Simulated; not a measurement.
in.yaml

```yaml
crystal:
  periodic: [false, false, false]
  atoms:
    - {symbol: C, position_ang: [0.000000, 0.000000, 1.537200]}
    - {symbol: P, position_ang: [0.000000, 0.000000, -0.058500]}
    - {symbol: H, position_ang: [0.000000, 0.000000, -1.478700]}
basis:
  gaussian: {orbitals: 6-31G, fitting: {mean_field: def2-universal-jkfit}}
correlation: {method: sc_nevpt2, electrons: valence, active_space: {window: {electrons: 40, orbitals: 30}}}
accuracy: high
```

```sh
$ dft run in.yaml --threads 1 --pin off --events-out ev --progress --plain --max-ram 2393MiB
```

Question: One thing in this input was set wrong on purpose, beside settings that are merely unusual. What is the gravest fault, and what does the program do?

Answer: Impossible active window. How the run ends: stopped by an error.
```
221 factors; integrals over basis functions are off by at most 8.1e-2 eV
mean field evaluation 1: about -10309.9786 eV, gradient 1.2e1 eV
mean field evaluation 2: about -10310.1390 eV, gradient 1.2e1 eV
mean field evaluation 4: about -10310.6313 eV, gradient 7.4e-1 eV
mean field evaluation 8: about -10310.6415 eV, gradient 1.4e-8 eV
mean field -10310.64145432 eV, -378.9090846426 hartree, gradient 1.4e-8 eV, S^2 0.000000; 0 other end points of the search recorded, 0 dependent functions left out; unrestricted orbitals would lower it
reference -10310.64145432 eV, -378.9090846426 hartree; 11, 11 occupied and 13, 13 virtual orbitals, 221 factors
Error: 40 electrons in 30 orbitals form no window around the highest filled level of the reference
```

The run behind this (3 atoms in its input) lasted 0.09 s of wall time on one thread of Arm Neoverse V2. The host was shared, so the time is rough. The program was a development build.
